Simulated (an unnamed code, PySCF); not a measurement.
Molecule: sum formula BOCl, net charge 0, singlet state. SMILES: B(=O)Cl
Geometry: optimised at B3LYP-D3(BJ)/def2-TZVP (unnamed code).

PBE beside other levels, property by property. Cores are frozen in the correlated levels unless marked. Open shells are spin-unrestricted. Spin-orbit coupling is left out. No relativistic terms. Basis-set limits of correlation are two-point, X^-3; Hartree-Fock from the larger set. Rows marked 298 K are enthalpies with B3LYP-D3(BJ) harmonic zero-point and thermal terms from PySCF. Enthalpies of formation rest on the atoms' values in the G2/97 table (older ones for B and Si), with no core term in the frozen-core levels. The coupled-cluster column (unnamed code) is a level with limits of its own: (a) CCSD(T)/CBS(aug-cc-pV(T+d)Z,aug-cc-pV(Q+d)Z); (b) CCSD(T)/CBS(cc-pV(T+d)Z,cc-pV(Q+d)Z).

```
property                                                               PBE/def2-TZVPD (unnamed code)  SVWN5/def2-TZVPD (unnamed code)  wB97M-V/def2-TZVPD (unnamed code)  B2PLYP/def2-TZVPD (unnamed code)  coupled cluster  measured
---------------------------------------------------------------------  -----------------------  -------------------------  ---------------------------  --------------------------  ---------------  --------
enthalpy of formation at 298 K by atomisation (kcal/mol)                                -101.4                     -143.6                        -89.6                       -86.7        -86.6 (a)     -75.0
proton affinity at O, enthalpy at 298 K, to [OH+]=BCl (kcal/mol)                         168.6                      164.7                        168.5                       167.9        168.7 (b)         -
B-Cl bond dissociation enthalpy, 298 K, to [B]=O + Cl atom (kcal/mol)                    122.5                      138.7                        123.7                       118.7        120.2 (a)         -
```

Measured values: CRC Handbook, as tabulated in the package chemicals; they hold spin-orbit effects, which all levels lack, and core correlation, which the frozen-core levels lack. The measured enthalpy of formation is doubtful: coupled cluster, B2PLYP and wB97M-V lie within a few kcal/mol of each other and all far below it, by more than the missing spin-orbit and core terms could explain.

As the rows show:
- enthalpy of formation at 298 K by atomisation: PBE lies far below coupled cluster (-101.4 against -86.6 kcal/mol). Its gap of 26.4 kcal/mol to the doubtful measured value shouldn't be read as its error.
- proton affinity at O, enthalpy at 298 K, to [OH+]=BCl: PBE nearly agrees with coupled cluster (168.6 against 168.7 kcal/mol).
- B-Cl bond dissociation enthalpy, 298 K, to [B]=O + Cl atom: PBE lies 2.3 kcal/mol above coupled cluster.
